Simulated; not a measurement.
**HNCO (isocyanic acid): levels of theory compared**

Wanted: a comparison of 6 runs (UHF/STO-3G, B3LYP/STO-3G, BLYP/STO-3G, UB3LYP/STO-3G, UPBE0/STO-3G, CCSD(T)/STO-3G) of HNCO (isocyanic acid). 

The results are computed with an electronic-structure code.

62 further runs of the same task are left out: 2 that didn't finish, 60 set aside as unsound or not needed.

## (1) The structure to begin with

HNCO: 4 atoms, total charge 0, spin state singlet. As SMILES, `N=C=O`. The C2–N1 distance was set to 1.812 Å, away from the relaxed value.

Bond lengths: C2–O3 1.161 Å, N1–H4 1.004 Å. A long bond or contact: N1–C2 1.812 Å.

## (2) The energy at UHF/STO-3G (run 1)

The input, run.yaml:

```yaml
crystal:
  periodic: [false, false, false]
  atoms:
    - {symbol: "N", position_ang: [0.988658, -0.666604, -0.657104]}
    - {symbol: C, position_ang: [-0.462300, 0.160800, 0.046400]}
    - {symbol: O, position_ang: [-1.461800, 0.645200, 0.383400]}
    - {symbol: H, position_ang: [1.902658, -0.691004, -0.241704]}
basis:
  gaussian: {orbitals: STO-3G}
magnetization: {spin_polarized: true}
hamiltonian: {xc: hf}
accuracy: high
```

Run with:

```
$ dft run run.yaml --threads 1 --pin off --max-ram 2610MiB --events-out events.jsonl --progress --plain --runs-dir runs
```

The program printed:

```text
Warning: RAYON_NUM_THREADS=1 ignored (pool sized by the plan → 1); use --threads N
Functional definition: HF
  name "HF"
  exchange = exact_x
  correlation = 0
265 factors; integrals over basis functions are off by at most 2.9e-8 eV
mean field evaluation 1: about -4493.9238 eV, gradient 2.7e1 eV
mean field evaluation 2: about -4493.9690 eV, gradient 2.7e1 eV
mean field evaluation 4: about -4499.2585 eV, gradient 2.9e0 eV
mean field evaluation 8: about -4499.5335 eV, gradient 1.1e-1 eV
mean field evaluation 16: about -4499.5175 eV, gradient 1.3e-7 eV
mean field evaluation 32: about -4499.8945 eV, gradient 1.7e-8 eV
mean field evaluation 64: about -4499.3906 eV, gradient 3.5e0 eV
mean field evaluation 96: about -4496.2278 eV, gradient 3.1e0 eV
mean field evaluation 128: about -4499.5175 eV, gradient 3.1e-7 eV
mean field -4499.89446401 eV, -165.3680714145 hartree, gradient 1.7e-8 eV, S^2 0.704361; 4 other end points of the search recorded, 0 dependent functions left out
reference -4499.89446401 eV, -165.3680714145 hartree; 11, 11 occupied and 5, 5 virtual orbitals, 265 factors
Total energy: -4499.89446401 eV, -165.3680714145 hartree
```

Run time: 0.22 s. Hardware: 1 thread of Arm Neoverse V1, shared host.

## (3) The energy at B3LYP/STO-3G (run 2)

The input, in.yaml:

```yaml
crystal:
  periodic: [false, false, false]
  atoms:
    - {symbol: N, position_ang: [0.988658, -0.666604, -0.657104]}
    - {symbol: C, position_ang: [-0.462300, 0.160800, 0.046400]}
    - {symbol: O, position_ang: [-1.461800, 0.645200, 0.383400]}
    - {symbol: H, position_ang: [1.902658, -0.691004, -0.241704]}
basis:
  gaussian:
    orbitals: STO-3G
accuracy: high
hamiltonian:
  xc: {name: B3LYP}
```

Run with:

```
$ dft run in.yaml --threads 1 --pin off --max-ram 2610MiB --events-out events.jsonl --progress --plain --runs-dir runs
```

The program printed:

```text
Warning: RAYON_NUM_THREADS=1 ignored (pool sized by the plan → 1); use --threads N
Functional definition: B3LYP
  name "B3LYP"
  parameter a0 = 0.2
  parameter ax = 0.72
  parameter ac = 0.81
  exchange = (1 - a0 - ax)*slater_x + ax*b88_x + a0*exact_x
  correlation = (1 - ac)*vwn_rpa_c + ac*lyp_c
265 factors; integrals over basis functions are off by at most 2.9e-8 eV
mean field evaluation 1: about -4518.1071 eV, gradient 3.5e1 eV
mean field evaluation 2: about -4389.5868 eV, gradient 1.4e2 eV
mean field evaluation 4: about -4521.9902 eV, gradient 1.6e1 eV
mean field evaluation 8: about -4523.2027 eV, gradient 2.1e-1 eV
mean field evaluation 16: about -4523.1599 eV, gradient 6.2e-5 eV
mean field -4523.15993924 eV, -166.2230618591 hartree, gradient 1.7e-8 eV, S^2 0.000000; 0 other end points of the search recorded, 0 dependent functions left out
reference -4523.15996045 eV, -166.2230626387 hartree; 11, 11 occupied and 5, 5 virtual orbitals, 265 factors
Total energy: -4523.15996045 eV, -166.2230626387 hartree
```

Run time: 0.85 s. Hardware: 1 thread of Arm Neoverse V1, shared host.

Runs 3 to 5 aren't shown in full; the table further down has their settings and results.

## (4) The energy at CCSD(T)/STO-3G (run 6)

The input, input.yaml:

```yaml
crystal:
  periodic: [false, false, false]
  atoms:
    - {symbol: "N", position_ang: [0.988658, -0.666604, -0.657104]}
    - {symbol: C, position_ang: [-0.462300, 0.160800, 0.046400]}
    - {symbol: O, position_ang: [-1.461800, 0.645200, 0.383400]}
    - {symbol: H, position_ang: [1.902658, -0.691004, -0.241704]}
basis:
  gaussian: {orbitals: STO-3G}
scf: {omitted_lower_state_checks: [cluster_reference, increment]}
correlation: {method: ccsd_t, frozen_orbitals: {C: 1, H: 0, "N": 1, O: 1}}
accuracy: high
magnetization: {spin_polarized: false}
```

Run with:

```
$ dft run input.yaml --threads 1 --pin off --max-ram 2610MiB --events-out events.jsonl --progress --plain --runs-dir runs
```

The program printed:

```text
Warning: RAYON_NUM_THREADS=1 ignored (pool sized by the plan → 1); use --threads N
[... 12 lines left out ...]
3 core orbitals not correlated: weight in the atoms' cores, before any rotation towards them, 1.000 or more for the frozen orbitals, at most 0.000 for the correlated occupied ones
[... 36 lines left out ...]
Total energy: -4505.39969982 eV, -165.5703850987 hartree
Checks for a lower state left out: cluster_reference, increment
```

Wall time 0.16 s (1 thread of Arm Neoverse V1, shared host).

## (5) The series

```
run           level  frozen core orbitals  energy (Eh)  wall time
  1      UHF/STO-3G                     –  -165.368071     0.22 s
  2    B3LYP/STO-3G                     –  -166.223063     0.85 s
  3     BLYP/STO-3G                     –  -166.192824     0.89 s
  4   UB3LYP/STO-3G                     –  -166.223317        3 s
  5    UPBE0/STO-3G                     –  -166.058502      2.8 s
  6  CCSD(T)/STO-3G                     3  -165.570385     0.16 s
```

## (6) What came out

| quantity | value |
| --- | --- |
| run 6: total energy | -165.57039 Eh |
| run 6: correlation energy (3 core orbitals frozen) | -216.2 mEh |
| run 6: (T) correction | -12.76 mEh |
| run 6: T1 diagnostic | 0.043 |

**Reading.** Totals of different functionals can't be ranked against each other. In run 6 the T1 diagnostic is large, so a single reference may not serve. In run 6 the log says that unrestricted orbitals would lower the reference, so the values rest on an unstable closed-shell determinant (other closed-shell runs at this shape may share the fault). In runs 1, 2, 3, 4, 5, 6 the basis is minimal, so the values are rough. Spin contamination of the reference: run 1 ⟨S²⟩ = 0.70, run 5 ⟨S²⟩ = 0.29, run 4 ⟨S²⟩ = 0.13. Where it is this large, the reference is a mixture of spin states, and values that rest on it are in doubt. All runs together took 7.9 s, the longest 3 s.
